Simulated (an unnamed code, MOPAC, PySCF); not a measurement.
Noncovalent pair: H2O (SMILES O) (first 3 atoms) with CH4O (SMILES CO); geometry from B3LYP-D3(BJ)/def2-TZVP, rigid monomers moved along the line of their centres of mass till H3···O5 is 2.64 Å.
(charge 0, multiplicity 1):
```xyz
9

O     -0.11369     0.04846    -0.30979
H      0.66020    -0.16211    -0.84044
H      0.09777    -0.25651     0.58884
C      0.30293     0.77569     3.80213
O      0.43589    -0.51362     3.19920
H     -0.68466     1.20689     3.61886
H      1.05151     1.41428     3.33819
H      0.49076     0.73197     4.87833
H     -0.23017    -1.10306     3.56785
```

Interaction energies are E(AB) − E(A) − E(B) at the monomers' geometry in the complex; basis-set methods are counterpoise corrected. Rows marked so take none.

Rows in 6-31G*, STO-3G carry no dispersion term and start afresh at each structure (6-31G* with six Cartesian d functions). The state that PM6 reach isn't checked.

Codes used: unnamed code; MOPAC for PM6 (differences of heats of formation); PySCF for 6-31G* rows, STO-3G rows. Values without a source in brackets are computed.

### Question
One of these levels gives -4.29 kcal/mol for the interaction energy. Which?
A) HF/STO-3G (no counterpoise)
B) B3LYP/6-31G* (no counterpoise)
C) PM6
D) B3LYP/def2-TZVPPD

### Answer
B, B3LYP/6-31G* (no counterpoise). The others give -2.42 (PM6), -1.79 (HF/STO-3G (no counterpoise)), -2.77 (B3LYP/def2-TZVPPD)
